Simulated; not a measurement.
Program: an electronic-structure code.

input.yaml

```yaml
crystal:
  periodic: [false, false, false]
  atoms:
    - { symbol: Si, position_ang: [0.499839, -0.104171, -0.149072] }
    - { symbol: H, position_ang: [0.671742, -0.005574, 1.324458] }
    - { symbol: F, position_ang: [1.975208, -0.121697, -0.839981] }
    - { symbol: H, position_ang: [-0.246801, 1.073354, -0.665901] }
    - { symbol: H, position_ang: [-0.202844, -1.363842, -0.508956] }
    - { symbol: P, position_ang: [-3.38992, -0.098376, 1.678074] }
    - { symbol: H, position_ang: [-3.082814, -0.262608, 0.290524] }
    - { symbol: H, position_ang: [-2.620391, -1.239338, 2.067691] }
    - { symbol: H, position_ang: [-2.305818, 0.810152, 1.893164] }
basis:
  gaussian: { orbitals: def2-SVP }
hamiltonian:
  xc: b3lyp
neb:
  order_check: false
  images: 5
  f_tol: 0.05
  max_iterations: 8
  spring: { min: 2.0, max: 10.0 }
  final_atoms:
    - { symbol: Si, position_ang: [-0.75397592, -0.29791179, -0.49014494] }
    - { symbol: H, position_ang: [0.78362619, 0.90489656, 2.85589808] }
    - { symbol: F, position_ang: [0.35501253, 0.36175873, 0.51452071] }
    - { symbol: H, position_ang: [-0.74376275, 0.47093778, -1.76470841] }
    - { symbol: H, position_ang: [-0.33772098, -1.70533272, -0.73890365] }
    - { symbol: P, position_ang: [-2.79953732, -0.07456301, 0.46833251] }
    - { symbol: H, position_ang: [-3.4196272, -0.77081201, -0.61865313] }
    - { symbol: H, position_ang: [-2.66892443, -1.25240253, 1.26750362] }
    - { symbol: H, position_ang: [0.88311089, 1.05132898, 3.59615621] }
  initial_path: idpp
  relax_end_points: true
```

Launched with:

```bash
$ dft run input.yaml --threads 1 --pin off --max-ram 2048MiB --backend cpu --events-out ev --progress --plain --runs-dir out
```

Task: What does the program answer?

Result: The input was rejected before any iteration.

```
Error: invalid value for `basis.gaussian`: such a run doesn't read neb.relax_end_points; remove what it names
```

Time and hardware: the B3LYP/def2-SVP path search behind this (9 atoms in its input) lasted 0.03 s of wall time on one thread of Arm Neoverse V1. The host was shared, so the time is rough. The program was a development build.
